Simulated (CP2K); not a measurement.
**CH4FSi (SMILES FC[SiH2]): PM6**

What is the vertical doublet–quartet gap of CH4FSi at PM6? 

The calculation is run with CP2K 2026.2.

5 further runs of the same task are left out: 1 that didn't finish, 4 set aside as unsound or not needed.

## 1. The system as given

The species is CH4FSi (7 atoms), meant as a doublet with charge 0. As SMILES, `FC[SiH2]`. The coordinates come from a GFN2-xTB relaxation. This is one conformer, not always the lowest.

Bond lengths: F1–C2 1.381 Å, C2–Si3 1.915 Å, C2–H4 1.094 Å, C2–H5 1.096 Å, Si3–H6 1.455 Å, Si3–H7 1.457 Å. Angles: F1–C2–Si3 110.5°, F1–C2–H4 106.4°, F1–C2–H5 106.0°, Si3–C2–H4 113.1°, Si3–C2–H5 112.2°, C2–Si3–H6 111.4°, C2–Si3–H7 109.2°, H4–C2–H5 108.3°, H6–Si3–H7 116.0°.

## 2. Energy and gradient at PM6

Input file calc.inp:

```
&GLOBAL
  PROJECT_NAME calc
  RUN_TYPE ENERGY_FORCE
  PRINT_LEVEL MEDIUM
&END GLOBAL

&FORCE_EVAL
  METHOD QS
  &DFT
    MULTIPLICITY 2
    LSD T
    &QS
      METHOD PM6
      EPS_DEFAULT 1.0E-10
      &SE
        &COULOMB
          CUTOFF [angstrom] 50
          RC_RANGE [angstrom] 0
        &END COULOMB
        &EXCHANGE
          CUTOFF [angstrom] 50
          RC_RANGE [angstrom] 0
        &END EXCHANGE
      &END SE
    &END QS
    &POISSON
      PERIODIC NONE
      POISSON_SOLVER ANALYTIC
    &END POISSON
    &SCF
      SCF_GUESS ATOMIC
      EPS_SCF 1.0E-07
      MAX_SCF 30
      &OT
        MINIMIZER DIIS
        PRECONDITIONER FULL_SINGLE_INVERSE
      &END OT
      &OUTER_SCF
        EPS_SCF 1.0E-07
        MAX_SCF 5
      &END OUTER_SCF
    &END SCF
    &PRINT
      &MOMENTS
        PERIODIC F
        REFERENCE COM
        MAX_MOMENT 1
      &END MOMENTS
      &MO_CUBES
        NLUMO 5
        NHOMO -1
        WRITE_CUBE F
      &END MO_CUBES
      &HIRSHFELD OFF
      &END HIRSHFELD
    &END PRINT
  &END DFT
  &SUBSYS
    &CELL
      ABC 13.9 12.5 12.8
      PERIODIC NONE
    &END CELL
    &COORD
      UNIT bohr
      F     -3.4711623    -0.0479046     0.1379689
      C     -1.1077575    -0.4358842    -0.9007380
      Si     1.4651992     0.0172343     1.6027145
      H     -1.1283177    -2.3398400    -1.7052889
      H     -0.9381356     0.9235470    -2.4531102
      H      1.2660409     2.4775065     2.8135376
      H      3.9141330    -0.5946401     0.5049159
    &END COORD
    &TOPOLOGY
      &CENTER_COORDINATES
      &END CENTER_COORDINATES
    &END TOPOLOGY
  &END SUBSYS
  &PRINT
    &FORCES ON
    &END FORCES
  &END PRINT
&END FORCE_EVAL
```

Launch:

```console
$ OMP_NUM_THREADS=1 cp2k.psmp -i calc.inp -o calc.out
```

The log of the run:

```text
CP2K| version string:                                       CP2K version 2026.2
[...]
 GLOBAL| Method name                                                        CP2K
[...]
 GLOBAL| Run type                                                   ENERGY_FORCE
[...]
                             - Atoms:                                          7
[...]
                             - Spherical basis functions:                     21
[...]
 Number of electrons:                                                         10
[...]
     1 OT DIIS     0.80E-01    0.0     0.21208022       -23.4946238210 -2.35E+01
[...]
     6 OT DIIS     0.80E-01    0.0     0.00000007       -26.4240587428 -4.46E-12
  *** SCF run converged in     6 steps ***
  Core-core repulsion energy [eV]:                            831.92851563455076
  Core Hamiltonian energy [eV]:                             -1168.21245208358323
  Two-electron integral energy [eV]:                         -765.50253809885783
  Electronic energy [eV]:                                   -1550.96372113301231
  Total energy [eV]:                                         -719.03520549846144
  Atomic reference energy [eV]:                               718.74256295691862
  Heat of formation [kcal/mol]:                                -6.74849786158089
[...]
 SE_DIPOLE| Moment [Debye]         -1.57181908      -0.16305322       0.86177617
 SE_DIPOLE| Derivative [a.u.]       0.00000000       0.00000000       0.00000000
 *** WARNING in qs_scf_post_se.F:140 :: Printing of MO cube files not ***
 *** implemented for Semi-Empirical method.                           ***
 ENERGY| Total FORCE_EVAL ( QS ) energy [hartree]            -26.424058742798820
 FORCES| Atomic forces [hartree/bohr]
 FORCES|   Atom     x               y               z               |f|
 FORCES|      1  2.30708162E-03 -6.60860817E-04 -7.65672757E-04   2.51905090E-03
 FORCES|      2 -2.83570282E-04  4.74085641E-03  1.38255135E-02   1.46185141E-02
 FORCES|      3 -1.35540630E-02 -1.04942638E-02 -6.84154740E-05   1.71419624E-02
 FORCES|      4  1.93962320E-04 -7.44811667E-03 -4.02892109E-03   8.47019884E-03
 FORCES|      5  1.07247109E-03  4.21905326E-03 -7.63374590E-03   8.78775746E-03
 FORCES|      6  1.75689263E-03  9.15635519E-03  3.25570639E-03   9.87548157E-03
 FORCES|      7  8.50722558E-03  4.86976441E-04 -4.58446464E-03   9.67612263E-03
 FORCES| Sum    -2.49800181E-16 -1.66533454E-16 -2.77555756E-17
 FORCES| Total atomic force                                       3.01502725E-16
[...]
```

It took 1.2 s on 1 thread of Arm Neoverse V1, shared host.

## 3. The quartet, same level

Input file qs.inp:

```
&FORCE_EVAL
  METHOD Quickstep
  &DFT
    MULTIPLICITY 4
    UKS T
    &QS
      METHOD PM6
      EPS_DEFAULT 1.0E-10
      &SE
        &COULOMB
          CUTOFF [angstrom] 50
          RC_RANGE [angstrom] 0
        &END COULOMB
        &EXCHANGE
          CUTOFF [angstrom] 50
          RC_RANGE [angstrom] 0
        &END EXCHANGE
      &END SE
    &END QS
    &POISSON
      PERIODIC NONE
      POISSON_SOLVER ANALYTIC
    &END POISSON
    &SCF
      SCF_GUESS ATOMIC
      EPS_SCF 1.0E-07
      MAX_SCF 40
      &OT
        MINIMIZER DIIS
        PRECONDITIONER FULL_ALL
      &END OT
      &OUTER_SCF
        EPS_SCF 1.0E-07
        MAX_SCF 5
      &END OUTER_SCF
    &END SCF
    ! extra output
    &PRINT
      &MOMENTS
        PERIODIC F
        REFERENCE COM
        MAX_MOMENT 1
      &END MOMENTS
      &MO_CUBES
        NLUMO 5
        NHOMO -1
        WRITE_CUBE F
      &END MO_CUBES
      &HIRSHFELD OFF
      &END HIRSHFELD
    &END PRINT
  &END DFT
  ! atoms, cell and kinds
  &SUBSYS
    ! vacuum box
    &CELL
      ABC 13.9 12.5 12.8
      PERIODIC NONE
    &END CELL
    &COORD
      UNIT bohr
      F     -3.4711623    -0.0479046     0.1379689
      C     -1.1077575    -0.4358842    -0.9007380
      Si     1.4651992     0.0172343     1.6027145
      H     -1.1283177    -2.3398400    -1.7052889
      H     -0.9381356     0.9235470    -2.4531102
      H      1.2660409     2.4775065     2.8135376
      H      3.9141330    -0.5946401     0.5049159
    &END COORD
    &TOPOLOGY
      &CENTER_COORDINATES
      &END CENTER_COORDINATES
    &END TOPOLOGY
  &END SUBSYS
  &PRINT
    &FORCES ON
    &END FORCES
  &END PRINT
&END FORCE_EVAL
&GLOBAL
  PROJECT_NAME qs
  RUN_TYPE ENERGY_FORCE
  PRINT_LEVEL MEDIUM
&END GLOBAL
```

Launch:

```console
$ OMP_NUM_THREADS=1 cp2k.psmp -i qs.inp -o qs.out
```

The log of the run:

```text
CP2K| version string:                                       CP2K version 2026.2
[...]
 GLOBAL| Method name                                                        CP2K
[...]
 GLOBAL| Run type                                                   ENERGY_FORCE
[...]
                             - Atoms:                                          7
[...]
                             - Spherical basis functions:                     21
[...]
 Number of electrons:                                                         11
[...]
     1 OT DIIS     0.15E+00    0.0     0.17190722       -23.4929222482 -2.35E+01
[...]
    13 OT DIIS     0.15E+00    0.0     0.00000006       -26.2554036850 -2.01E-12
  *** SCF run converged in    13 steps ***
  Core-core repulsion energy [eV]:                            831.92851563455076
  Core Hamiltonian energy [eV]:                             -1156.83222915065971
  Two-electron integral energy [eV]:                         -779.08430892845365
  Electronic energy [eV]:                                   -1546.37438361488648
  Total energy [eV]:                                         -714.44586798033572
  Atomic reference energy [eV]:                               718.74256295691862
  Heat of formation [kcal/mol]:                                99.08414787698702
[...]
 SE_DIPOLE| Moment [Debye]          1.13765125       0.54795961       2.74392506
 SE_DIPOLE| Derivative [a.u.]       0.00000000       0.00000000       0.00000000
 *** WARNING in qs_scf_post_se.F:140 :: Printing of MO cube files not ***
 *** implemented for Semi-Empirical method.                           ***
 ENERGY| Total FORCE_EVAL ( QS ) energy [hartree]            -26.255403684961887
 FORCES| Atomic forces [hartree/bohr]
 FORCES|   Atom     x               y               z               |f|
 FORCES|      1  4.07638546E-02 -3.82507810E-03 -2.46244081E-03   4.10169072E-02
 FORCES|      2 -1.13843282E-01 -1.52283040E-03 -5.41290080E-02   1.26065703E-01
 FORCES|      3  2.88448047E-02 -3.27008494E-03  3.42716752E-02   4.49139615E-02
 FORCES|      4  1.61911194E-02 -1.81391545E-02  1.46127342E-02   2.83674686E-02
 FORCES|      5  1.62396697E-02  1.81223420E-02  4.73649667E-03   2.47907352E-02
 FORCES|      6 -2.70205833E-03  1.41522667E-02  8.59081223E-03   1.67746781E-02
 FORCES|      7  1.45058924E-02 -5.51746075E-03 -5.62026949E-03   1.65060812E-02
 FORCES| Sum    -2.63677968E-16 -1.31838984E-16 -4.61436445E-16
 FORCES| Total atomic force                                       5.47568426E-16
[...]
```

It took 1.1 s on 1 thread of Arm Neoverse V1, shared host.

## 4. Summary of results

At PM6:

| quantity | value |
| --- | --- |
| doublet: total energy | -26.42406 Eh |
| doublet: dipole moment | 1.80 D |
| doublet: heat of formation at this unrelaxed shape | -6.7 kcal/mol |
| doublet: largest force on an atom | 0.881 eV/Å |
| quartet: total energy | -26.25540 Eh |
| quartet: dipole moment | 3.02 D |
| quartet: heat of formation at this unrelaxed shape | 99.1 kcal/mol |
| quartet: largest force on an atom | 6.483 eV/Å |
| vertical energy of the quartet above the doublet | 4.589 eV |

At this shape the quartet lies 4.59 eV (106 kcal/mol) above the doublet. The largest force (doublet) is 0.88 eV/Å: the shape isn't a stationary point for this species at this level.
